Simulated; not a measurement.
A nudged elastic band was laid between two geometries of AlClH3N + H2 (8 atoms, charge 0, multiplicity 1).

Theory: RKS PBE0-D4/6-31G* in the program.

```json
{
  "movable images": "5",
  "climbing image": "yes",
  "spring": "5.0 eV/Å²",
  "optimiser": "quadratic models (default)",
  "start path": "through a guess of the saddle point",
  "force threshold": "0.03 eV/Å",
  "iteration limit": "60",
  "end points": "relaxed"
}
```

Image 0:

```xyz
8
Properties=species:S:1:pos:R:3
Al 0.041 -0.314 0.271
N 0.025 -0.439 2.033
H -0.794 -0.636 2.592
H 0.846 -0.349 2.616
H 1.360 -0.022 -0.543
Cl -1.793 -0.597 -0.730
H -0.691 2.895 0.653
H -0.541 2.461 1.240
```

Image 6:

```xyz
8
Properties=species:S:1:pos:R:3
Al -0.090 0.576 -0.020
N -0.139 0.298 2.024
H -0.835 -0.419 2.231
H 0.757 -0.017 2.393
H 1.324 -0.063 -0.397
Cl -1.796 -0.665 -0.484
H -0.361 2.145 -0.138
H -0.406 1.146 2.522
```

(1) What changes between the two ends?

(2) What energy profile does the band end with?

(3) What is the geometry of the highest image?

(4) What are the harmonic wavenumbers there?

Results:

(1) Bonds broken: H7–H8. Bonds formed: Al1–H7, N2–H8. AlClH3N + H2 becomes AlClH5N.

(2) The forces met the threshold. The highest image is number 3 of 0 to 6, 0.78 eV above the first end and 1.60 eV above the last; the last end lies 0.82 eV below the first. A vibrational analysis at the climbing image gives one clearly imaginary mode, 1278i cm⁻¹: a first-order saddle point. The orbitals stay closed-shell, which can raise the energy where a bond breaks towards radicals; this wasn't checked here.

```tsv
image	path coordinate (Å)	energy (eV)	H7–H8 (Å)	Al1–H7 (Å)	N2–H8 (Å)
0	0.00	0.00	0.75	3.31	3.06
1	0.64	0.02	0.75	2.72	2.69
2	1.29	0.21	0.76	2.25	2.11
3	1.93	0.78	0.99	1.82	1.44
4	2.49	-0.24	1.63	1.65	1.05
5	3.04	-0.72	2.28	1.60	1.02
6	3.60	-0.82	2.84	1.60	1.02
```

(3) 
```xyz
8
Properties=species:S:1:pos:R:3:forces:R:3
Al -0.079 0.225 0.152 0.00 0.01 0.00
N -0.087 0.090 2.038 0.00 0.00 0.00
H -0.908 -0.249 2.529 0.00 0.00 0.00
H 0.750 -0.117 2.573 0.00 0.00 0.00
H 1.316 0.175 -0.587 0.00 0.00 0.00
Cl -1.859 -0.475 -0.751 0.00 0.00 0.00
H -0.397 1.939 0.672 0.00 0.00 0.00
H -0.281 1.412 1.505 0.00 0.00 -0.01
```

(4) 1278i, 145, 267, 471, 493, 545, 616, 652, 720, 780, 947, 1465, 1585, 1783, 1833, 1985, 3566, 3673 cm⁻¹.

Time of the run: 2.7 min on 1 thread of Arm Neoverse V1, on a shared host, peak memory 0.12 GiB.
